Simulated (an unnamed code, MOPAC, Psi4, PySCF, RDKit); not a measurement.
Dimer: H2O (SMILES O) (first 3 atoms) with C2H4 (SMILES C=C); geometry from B3LYP-D3(BJ)/def2-TZVP, rigid monomers moved along the line of their centres of mass till H3···C5 is 2.24 Å.
(charge 0, multiplicity 1):
```xyz
9

O      0.137     0.073    -0.507
H     -0.677     0.522    -0.758
H      0.116     0.040     0.459
C     -0.308    -0.577     2.567
C      0.320     0.590     2.618
H     -1.388    -0.646     2.629
H      0.232    -1.511     2.466
H      1.400     0.659     2.560
H     -0.220     1.524     2.722
```

Counterpoise-corrected where a basis set is named; no monomer relaxation. Rows marked so take none.

Frozen-core correlation. Rows in 3-21G carry no dispersion term and start afresh at each structure. The state that PM6 reach isn't checked.

Programs: unnamed code (Gaussian orbitals); MOPAC for PM6 (differences of heats of formation); Psi4 for SAPT; PySCF for 3-21G rows, the dispersion terms; RDKit for the force fields.

```tsv
level	interaction energy (kcal/mol)
MMFF94	2.10
PM6	-0.38
PBE-D3(BJ)/def2-TZVPPD	-2.74
B3LYP/3-21G (no counterpoise)	-3.13
PBE0-D4/def2-TZVPPD	-2.40
SCS-MP2/aug-cc-pVDZ	-0.47
CCSD/aug-cc-pVDZ	-0.49
CCSD(T)/aug-cc-pVDZ	(withheld)
SAPT0/jun-cc-pV(D+d)Z	(withheld)
```

### Question
Complete the blanks.

### Answer

- CCSD(T)/aug-cc-pVDZ, interaction energy (kcal/mol): -0.84
- SAPT0/jun-cc-pV(D+d)Z, interaction energy (kcal/mol): -0.99

The unnamed code is a program for electronic structure.
